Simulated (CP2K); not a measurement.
**GFN2-xTB run of CH4FSi (SMILES [CH2][SiH2]F)**

What is the vertical electron affinity of CH4FSi at GFN2-xTB? 

The results are computed with CP2K 2026.2.

2 further runs of the same task are left out: 1 that didn't finish, 1 set aside as unsound or not needed.

**1. The system as given**

CH4FSi has 7 atoms, charge 0, and is taken as a doublet. SMILES: `[CH2][SiH2]F`. The coordinates come from a PBE0-D4/def2-TZVP relaxation. This is one conformer, not always the lowest.

Bond lengths: C1–Si2 1.828 Å, Si2–F3 1.601 Å, C1–H4 1.085 Å, C1–H5 1.086 Å, Si2–H6 1.486 Å, Si2–H7 1.486 Å. Angles: C1–Si2–F3 109.0°, C1–Si2–H6 111.6°, C1–Si2–H7 111.7°, F3–Si2–H6 107.8°, F3–Si2–H7 107.6°, Si2–C1–H4 122.6°, Si2–C1–H5 122.3°, H6–Si2–H7 109.0°, H4–C1–H5 115.1°.

**2. A single-point energy at GFN2-xTB**

File run.inp:

```
&GLOBAL
  PROJECT_NAME run
  RUN_TYPE ENERGY
  PRINT_LEVEL MEDIUM
&END GLOBAL
&FORCE_EVAL
  METHOD QS
  &DFT
    CHARGE 0
    MULTIPLICITY 2
    UNRESTRICTED_KOHN_SHAM T
    &QS
      METHOD XTB
      EPS_DEFAULT 1.0E-10
      &XTB
        GFN_TYPE TBLITE
        &TBLITE
          METHOD GFN2
        &END TBLITE
        CHECK_ATOMIC_CHARGES F
      &END XTB
    &END QS
    &POISSON
      PERIODIC NONE
      POISSON_SOLVER ANALYTIC
    &END POISSON
    &SCF
      SCF_GUESS ATOMIC
      EPS_SCF 1.0E-06
      MAX_SCF 150
      ADDED_MOS 4
      &DIAGONALIZATION
        ALGORITHM STANDARD
      &END DIAGONALIZATION
      &MIXING
        METHOD DIRECT_P_MIXING
        ALPHA 0.4
      &END MIXING
      &SMEAR ON
        METHOD FERMI_DIRAC
        ELECTRONIC_TEMPERATURE [K] 300
        FIXED_MAGNETIC_MOMENT 1.0
      &END SMEAR
    &END SCF
    &PRINT
      &MOMENTS
        PERIODIC F
        REFERENCE COM
        MAX_MOMENT 1
      &END MOMENTS
      &MO ON
        ENERGIES T
        OCCUPATION_NUMBERS T
        NDIGITS 6
        &EACH
          QS_SCF 0
        &END EACH
        ADD_LAST NUMERIC
      &END MO
      &HIRSHFELD OFF
      &END HIRSHFELD
    &END PRINT
  &END DFT
  &SUBSYS
    &CELL
      ABC [angstrom] 19.4 19.1 18.8
      PERIODIC NONE
    &END CELL
    &COORD
      UNIT bohr
      C     -1.6476522     0.5312020    -1.1636933
      Si     1.1122928    -0.2972539     0.7417175
      F      1.2332353    -3.3060759     1.0402942
      H     -2.9026193    -0.8806124    -1.9624806
      H     -2.1467289     2.4768640    -1.5834015
      H      0.9635714     0.8137161     3.3170363
      H      3.5035522     0.5338476    -0.4756441
    &END COORD
    &TOPOLOGY
      &CENTER_COORDINATES
      &END CENTER_COORDINATES
    &END TOPOLOGY
  &END SUBSYS
&END FORCE_EVAL
```

On the command line:

```console
$ OMP_NUM_THREADS=1 cp2k.psmp -i run.inp > run.out 2>&1
```

The program printed:

```text
CP2K| version string:                                       CP2K version 2026.2
[...]
 GLOBAL| Method name                                                        CP2K
[...]
 GLOBAL| Run type                                                         ENERGY
[...]
                             - Atoms:                                          7
[...]
                             - Spherical basis functions:                     21
[...]
 Number of electrons:                                                         10
[...]
  *** SCF run converged in    15 steps ***
[...]
  Fermi energy:                                                -0.28519865731456
[...]
 TB_DIPOLE| Moment [Debye]         -0.27446935       1.52679629      -0.29903532
 TB_DIPOLE| Derivative [a.u.]       0.00000000       0.00000000       0.00000000
[...]
 ENERGY| Total FORCE_EVAL ( QS ) energy [hartree]            -10.625682205141185
[...]
```

It took 0.3 s on 1 thread of Arm Neoverse V1, shared host.

**3. The singlet anion at the same level**

File gas.inp:

```
&GLOBAL
  PROJECT gas
  RUN_TYPE ENERGY
  PRINT_LEVEL MEDIUM
&END GLOBAL

&FORCE_EVAL
  METHOD QUICKSTEP
  &DFT
    CHARGE -1
    MULTIPLICITY 1
    ! Quickstep
    &QS
      METHOD XTB
      EPS_DEFAULT 1.0E-10
      &XTB
        GFN_TYPE TBLITE
        &TBLITE
          METHOD GFN2
        &END TBLITE
        CHECK_ATOMIC_CHARGES F
      &END XTB
    &END QS
    ! no periodic images
    &POISSON
      PERIODIC NONE
      POISSON_SOLVER ANALYTIC
    &END POISSON
    ! self-consistent field
    &SCF
      SCF_GUESS ATOMIC
      EPS_SCF 1.0E-06
      MAX_SCF 150
      ADDED_MOS 4
      &DIAGONALIZATION
        ALGORITHM STANDARD
      &END DIAGONALIZATION
      &MIXING
        METHOD DIRECT_P_MIXING
        ALPHA 0.4
      &END MIXING
      &SMEAR ON
        METHOD FERMI_DIRAC
        ELECTRONIC_TEMPERATURE [K] 300
      &END SMEAR
    &END SCF
    &PRINT
      &MOMENTS
        PERIODIC F
        REFERENCE COM
        MAX_MOMENT 1
      &END MOMENTS
      &MO ON
        ENERGIES T
        OCCUPATION_NUMBERS T
        NDIGITS 6
        &EACH
          QS_SCF 0
        &END EACH
        ADD_LAST NUMERIC
      &END MO
      &HIRSHFELD OFF
      &END HIRSHFELD
    &END PRINT
  &END DFT
  ! atoms, cell and kinds
  &SUBSYS
    &CELL
      ABC [angstrom] 19.4 19.1 18.8
      PERIODIC NONE
    &END CELL
    &COORD
      UNIT bohr
      C     -1.6476522     0.5312020    -1.1636933
      Si     1.1122928    -0.2972539     0.7417175
      F      1.2332353    -3.3060759     1.0402942
      H     -2.9026193    -0.8806124    -1.9624806
      H     -2.1467289     2.4768640    -1.5834015
      H      0.9635714     0.8137161     3.3170363
      H      3.5035522     0.5338476    -0.4756441
    &END COORD
    &TOPOLOGY
      &CENTER_COORDINATES
      &END CENTER_COORDINATES
    &END TOPOLOGY
  &END SUBSYS
&END FORCE_EVAL
```

On the command line:

```console
$ OMP_NUM_THREADS=1 cp2k.psmp gas.inp > gas.out
```

The program printed:

```text
CP2K| version string:                                       CP2K version 2026.2
[...]
 GLOBAL| Method name                                                        CP2K
[...]
 GLOBAL| Run type                                                         ENERGY
[...]
                             - Atoms:                                          7
[...]
                             - Spherical basis functions:                     21
[...]
 Number of electrons:                                                         20
[...]
  *** SCF run converged in    18 steps ***
[...]
  Fermi energy:                                                 0.05420514020008
[...]
 TB_DIPOLE| Moment [Debye]          1.34083464      -1.32264302       0.98148997
 TB_DIPOLE| Derivative [a.u.]       0.00000000       0.00000000       0.00000000
[...]
 ENERGY| Total FORCE_EVAL ( QS ) energy [hartree]            -10.813827086455216
[...]
```

Wall time 0.28 s (1 thread of Arm Neoverse V1, shared host).

**4. Outcome**

At GFN2-xTB:

| quantity | value |
| --- | --- |
| doublet CH4FSi: total energy | -10.62568 Eh |
| doublet CH4FSi: dipole moment (from atomic charges alone) | 1.58 D |
| doublet CH4FSi: HOMO energy (highest over α and β) | -10.16 eV |
| doublet CH4FSi: LUMO energy (lowest over α and β) | -9.05 eV |
| doublet CH4FSi: dispersion energy | -7.26 kJ/mol |
| singlet anion: total energy | -10.81383 Eh |
| singlet anion: HOMO energy | -1.27 eV |
| singlet anion: LUMO energy | 2.37 eV |
| singlet anion: HOMO–LUMO gap | 3.64 eV |
| singlet anion: dispersion energy | -11.43 kJ/mol |
| vertical electron affinity (to the singlet anion) | 5.120 eV |

At fixed nuclei the extra electron is bound by 5.12 eV (494 kJ/mol). A minimal valence basis can't be trusted even for the sign of an electron affinity. xTB total energies overstate such differences by several eV unless an empirical shift is taken off; none is applied here. The dipole (doublet CH4FSi) comes from point charges on the atoms alone, without atomic dipoles, so it is partial.
